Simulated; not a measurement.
Ideal-gas functions of CH₃BS, SMILES `BC=S` at 400 K and 1 bar, from a frequency run at PBE0-D4/def2-TZVP.

Molar mass 57.91 g/mol, point group Cs (symmetry number 1), electronic degeneracy 1, moments of inertia 18.345, 51.799, 65.763 u Å². Harmonic wavenumbers (cm⁻¹, unscaled): 262, 510, 720, 866, 907, 970, 1091, 1138, 1194, 2570, 2653, 3183.

Use S(trans) = R[1.5 ln M + 2.5 ln T − 1.1517]; rotational temperatures θ = 24.2544 K / I; S(rot) = R[ln(√π/σ · √(T³/θAθBθC)) + 1.5]; for each mode x = 1.438777 ν̃/T, S = R[x/(eˣ − 1) − ln(1 − e⁻ˣ)] and H = RT x/(eˣ − 1); 1 cm⁻¹ = 0.0119627 kJ/mol; R = 8.31446 J/(mol·K).

Task: By hand: the entropy, in J/(mol·K).

Result: Translation 165.6. Rotation: θ = 1.3221, 0.4682, 0.3688 K, giving 98.1. Vibration, mode by mode: 9.11, 4.35, 2.40, 1.58, 1.40, 1.17, 0.82, 0.72, 0.61, 0.01, 0.01, 0.00, in all 22.2. Electronic 0.0. Sum 285.9 J/(mol·K).

Task: By hand: H − E and G − E in kJ/mol, counted from the electronic energy.

Result: Zero-point energy ½ × 16064 × 0.0119627 = 96.1; thermal vibration 5.8; translation, rotation and pV give 4 RT = 13.3. H − E = 115.2 kJ/mol, and G − E = 115.2 − 400 × 285.9/1000 = 0.8 kJ/mol.

Vibration gives 8 % of the entropy.

Wall-clock times of runs on this molecule (6 atoms): PBE0-D4/def2-TZVP relaxation, 7.5 s; PBE0-D4/def2-TZVP vibrational analysis, 20 s. They ran on 2 threads of Intel Xeon 6975P-C. The hosts were shared, and the program was a development build.
